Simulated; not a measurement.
Input file:

```yaml
crystal:
  periodic: [false, false, false]
  atoms:
    - {symbol: F, position_ang: [0.000000, 0.000000, 0.000000]}
    - {symbol: Mg, position_ang: [0.000000, 0.000000, 3.232000]}
basis:
  gaussian: {orbitals: 6-31G}
magnetization: {spin_polarized: false, initial_magnetization: 1}
correlation: {method: ccsdtq, electrons: outside_noble_gas}
```

```sh
$ dft run in.yaml --threads 1 --pin off --events-out ev --progress --plain --max-ram 2393MiB
```

Output:

```
372 factors; integrals over basis functions are off by at most 3.5e-8 eV
mean field evaluation 1: about -8130.5709 eV, gradient 3.9e1 eV
mean field evaluation 2: about -8130.5715 eV, gradient 3.9e1 eV
mean field evaluation 4: about -8132.8288 eV, gradient 1.7e1 eV
mean field evaluation 8: about -8133.6472 eV, gradient 3.3e-1 eV
mean field evaluation 16: about -8130.5709 eV, gradient 3.9e1 eV
mean field evaluation 32: about -8134.9106 eV, gradient 1.2e-6 eV
mean field evaluation 64: about -8123.4646 eV, gradient 4.7e1 eV
mean field evaluation 96: about -8134.9477 eV, gradient 1.2e-6 eV
mean field evaluation 128: about -8134.9314 eV, gradient 7.5e-2 eV
mean field evaluation 160: about -8133.6473 eV, gradient 5.6e-1 eV
...
mean field -8134.94769217 eV, -298.9538136216 hartree, gradient 1.2e-6 eV, S^2 0.750000; 13 other end points of the search recorded, 0 dependent functions left out
...
determinant -8134.94769217 eV, -298.9538136216 hartree, with singles and doubles -8138.29788170 eV, -299.0769308160 hartree
determinant -8134.91060870 eV, -298.9524508291 hartree, with singles and doubles -8138.14277327 eV, -299.0712306865 hartree
determinant -8133.64915177 eV, -298.9060931423 hartree, with singles and doubles -8137.84753119 eV, -299.0603807400 hartree
determinant -8133.59919148 eV, -298.9042571352 hartree, with singles and doubles -8138.05271156 eV, -299.0679209798 hartree
determinant -8129.74146295 eV, -298.7624882266 hartree, with singles and doubles -8135.00063648 eV, -298.9557592893 hartree
determinant -8134.94769217 eV, -298.9538136216 hartree, with singles and doubles -8138.31532589 eV, -299.0775718782 hartree
determinant -8134.91060870 eV, -298.9524508291 hartree, with singles and doubles -8138.14299187 eV, -299.0712387199 hartree
determinant -8133.64915177 eV, -298.9060931423 hartree, with singles and doubles -8138.14273977 eV, -299.0712294553 hartree
determinant -8133.59919148 eV, -298.9042571352 hartree, with singles and doubles -8138.20659580 eV, -299.0735761213 hartree
...
6 core orbitals not correlated: weight in the atoms' cores, before any rotation towards them, 1.000 or more for the frozen orbitals, at most 0.000 for the correlated occupied ones
reference -8134.94769217 eV, -298.9538136216 hartree; 5, 4 occupied and 11, 12 virtual orbitals, 372 factors
second order -2.71075686 eV of doubles, -0.01658235 eV of singles
...
cycle  37  -3.40579129 eV  change    8.5e-8 eV  update   1.8e-5
cycle  38  -3.40579120 eV  change    9.1e-8 eV  update   3.5e-5
cycle  39  -3.40579113 eV  change    7.0e-8 eV  update   1.7e-5
cycle  40  -3.40579105 eV  change    7.4e-8 eV  update   9.9e-6
cycle  41  -3.40579105 eV  change   -1.5e-9 eV  update   1.7e-5
cycle  42  -3.40579101 eV  change    4.6e-8 eV  update   9.8e-6
cycle  43  -3.40579100 eV  change    1.4e-8 eV  update   2.9e-6
cycle  44  -3.40579096 eV  change    3.3e-8 eV  update   1.2e-6
cycle  45  -3.40579094 eV  change    2.5e-8 eV  update   1.2e-6
cycle  46  -3.40579090 eV  change    3.3e-8 eV  update   4.5e-7
Total energy: -8138.35348307 eV, -299.0789741288 hartree
```

The T1 diagnostic is 0.068.

For the same geometry and basis full CI lies 0.3 meV lower.

Ran on 1 thread of INTEL XEON PLATINUM 8581C, shared host: 34 s wall, 0.31 GiB peak host memory.

Hardware used for the timed run behind this: one thread of Intel Xeon Platinum 8581C. The machine was shared with other jobs. The program was a development build.
